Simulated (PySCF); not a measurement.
Simulated outer-valence photoelectron spectrum of `N#CCCF`. Computed with EOM-IP-CCSD/aug-cc-pVDZ in PySCF, restricted Hartree–Fock reference, 5 core orbitals frozen, non-relativistic, gas phase, PBE0-D3(BJ)/def2-SVP geometry.

Each root has a Gaussian of 0.5 eV full width with its one-hole share as area; cross sections and vibrations are left out, and the highest printed point is 100.

(ionisation energy (eV), intensity): (11.8, 0), (11.9, 1), (12.0, 5), (12.1, 14), (12.2, 31), (12.3, 56), (12.4, 83), (12.5, 100), (12.6, 99), (12.7, 83), (12.8, 64), (12.9, 55), (13.0, 62), (13.1, 78), (13.2, 92), (13.3, 93), (13.4, 81), (13.5, 61), (13.6, 43), (13.7, 37), (13.8, 41), (13.9, 50), (14.0, 53), (14.1, 46), (14.2, 32), (14.3, 18), (14.4, 8), (14.5, 3), (14.6, 1), (14.7, 0), (14.8, 0), (14.9, 0), (15.0, 0), (15.1, 0), (15.2, 0), (15.3, 2), (15.4, 5), (15.5, 12), (15.6, 24), (15.7, 39), (15.8, 52), (15.9, 57), (16.0, 57), (16.1, 55), (16.2, 56), (16.3, 57), (16.4, 53), (16.5, 41), (16.6, 26), (16.7, 13), (16.8, 7), (16.9, 7), (17.0, 14), (17.1, 26), (17.2, 40), (17.3, 50), (17.4, 51), (17.5, 41), (17.6, 26), (17.7, 14), (17.8, 6), (17.9, 2), (18.0, 0), (18.1, 0)

Q: Where are the maxima, and how many lines lie under the curve?

A: 6 maxima, at 12.5, 13.3, 14.0, 15.9, 16.3 and 17.4 eV, from 8 lines. At this width some lines have no maximum of their own.

Q: List the lines with their holes.

A: 
```
E (eV)  leading hole (HF orbital)  area  Koopmans (eV)
 12.48                     HOMO-1  0.96          12.83
 12.60                       HOMO  0.96          12.81
 13.17                     HOMO-3  0.93          15.25
 13.36                     HOMO-2  0.96          14.62
 13.99                     HOMO-4  0.95          15.54
 15.87                     HOMO-5  0.95          17.42
 16.35                     HOMO-6  0.94          18.22
 17.35                     HOMO-7  0.94          19.22
```

The widest gap, 1.88 eV, lies between 13.99 and 15.87 eV. Only orbitals with −ε under 21 eV, eight at most, were ionised, so the high end of the curve may lack lines.

Shape of the structure used: `[N:1]#[C:2][CH2:3][CH2:4][F:5]`: C2–C3–C4–F5 180°.

One conformer stands for the species.

Time and hardware: the PySCF run behind this (9 atoms in its input) needed 4 min of wall time on one thread of Arm Neoverse V2, with a peak memory of 2.7 GiB. The host was shared, so the time is rough.
